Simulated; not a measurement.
**A relaxation, step by step**

C3H5NO, singlet, PBE0-D4/def2-TZVP. Settings:

```yaml
hamiltonian: {xc: pbe0, dispersion: d4}
relax: {f_tol: 0.005, max_steps: 200}
```

Start, a step off a saddle point along its unstable mode:

H1  (-0.988, 0.265, 1.053)
N2  (0.519, -0.423, 1.344)
C3  (0.970, -0.438, 0.152)
H4  (1.965, -0.826, -0.094)
C5  (0.169, 0.068, -0.949)
C6  (-1.052, 0.553, -0.687)
O7  (-1.555, 0.584, 0.544)
H8  (1.141, -0.793, 2.047)
H9  (0.547, 0.058, -1.962)
H10  (-1.716, 0.952, -1.448)
(Å)

| step | energy less the last (meV) | largest force component (eV/Å) |
| --- | --- | --- |
| 1 | 986.9 | 8.990 |
| 2 | 59.9 | 1.418 |
| 3 | 22.4 | 0.573 |
| 4 | 7.9 | 0.180 |
| 5 | 5.1 | 0.372 |
| 6 | 0.7 | 0.140 |
| 7 | 0.7 | 0.132 |
| 8 | 0.0 | 0.022 |
| 9 | 0.0 | 0.003 |

Step 2, positions (Å) and forces (eV/Å):

```
atom       x       y       z      Fx      Fy      Fz
  H1  -1.019   0.270   1.115   1.136  -0.667   1.209
  N2   0.561  -0.445   1.371  -0.274   0.093   0.163
  C3   0.976  -0.442   0.161  -0.040   0.075  -0.400
  H4   1.966  -0.824  -0.113  -0.021   0.008   0.007
  C5   0.162   0.068  -0.924   0.278  -0.141   0.167
  C6  -1.074   0.565  -0.705  -0.185   0.015   0.401
  O7  -1.646   0.632   0.488  -1.008   0.644  -1.418
  H8   1.222  -0.827   2.037   0.068  -0.014  -0.096
  H9   0.555   0.050  -1.930  -0.008   0.005  -0.005
 H10  -1.704   0.953  -1.500   0.054  -0.018  -0.029
```

Step 5, positions (Å) and forces (eV/Å):

| atom | x | y | z | Fx | Fy | Fz |
| --- | --- | --- | --- | --- | --- | --- |
| H1 | -0.943 | 0.234 | 1.141 | 0.104 | -0.040 | -0.009 |
| N2 | 0.528 | -0.427 | 1.352 | -0.144 | 0.043 | 0.123 |
| C3 | 0.967 | -0.435 | 0.144 | -0.046 | 0.032 | -0.031 |
| H4 | 1.961 | -0.826 | -0.095 | -0.013 | 0.014 | -0.056 |
| C5 | 0.167 | 0.069 | -0.936 | -0.044 | 0.000 | 0.035 |
| C6 | -1.079 | 0.565 | -0.697 | 0.194 | -0.110 | 0.337 |
| O7 | -1.626 | 0.623 | 0.499 | 0.002 | 0.041 | -0.372 |
| H8 | 1.172 | -0.806 | 2.037 | 0.025 | 0.003 | -0.099 |
| H9 | 0.555 | 0.053 | -1.945 | -0.039 | 0.010 | 0.029 |
| H10 | -1.702 | 0.951 | -1.500 | -0.038 | 0.007 | 0.043 |

Step 8, positions (Å) and forces (eV/Å):

```json
{"atom": "H1", "x": "-0.921", "y": "0.224", "z": "1.137", "Fx": "0.005", "Fy": "-0.002", "Fz": "0.001"}
{"atom": "N2", "x": "0.512", "y": "-0.421", "z": "1.352", "Fx": "0.004", "Fy": "0.000", "Fz": "-0.015"}
{"atom": "C3", "x": "0.960", "y": "-0.432", "z": "0.144", "Fx": "-0.001", "Fy": "-0.002", "Fz": "0.022"}
{"atom": "H4", "x": "1.955", "y": "-0.822", "z": "-0.093", "Fx": "-0.002", "Fy": "0.000", "Fz": "0.000"}
{"atom": "C5", "x": "0.169", "y": "0.067", "z": "-0.937", "Fx": "-0.003", "Fy": "0.002", "Fz": "-0.007"}
{"atom": "C6", "x": "-1.073", "y": "0.562", "z": "-0.693", "Fx": "0.004", "Fy": "-0.001", "Fz": "-0.003"}
{"atom": "O7", "x": "-1.616", "y": "0.618", "z": "0.495", "Fx": "-0.008", "Fy": "0.004", "Fz": "0.002"}
{"atom": "H8", "x": "1.161", "y": "-0.800", "z": "2.032", "Fx": "0.001", "Fy": "0.000", "Fz": "-0.002"}
{"atom": "H9", "x": "0.554", "y": "0.053", "z": "-1.946", "Fx": "-0.002", "Fy": "0.002", "Fz": "0.002"}
{"atom": "H10", "x": "-1.702", "y": "0.951", "z": "-1.490", "Fx": "0.002", "Fy": "-0.002", "Fz": "0.000"}
```

Last step (9):

H1  (-0.921, 0.225, 1.137)
N2  (0.513, -0.421, 1.352)
C3  (0.960, -0.432, 0.144)
H4  (1.955, -0.823, -0.093)
C5  (0.169, 0.067, -0.937)
C6  (-1.073, 0.562, -0.693)
O7  (-1.616, 0.618, 0.495)
H8  (1.161, -0.800, 2.031)
H9  (0.554, 0.053, -1.946)
H10  (-1.702, 0.951, -1.490)
(Å)

Hardware: 4 CPU threads of an Intel Xeon Platinum 8375C, shared host. Wall time about 20 s.
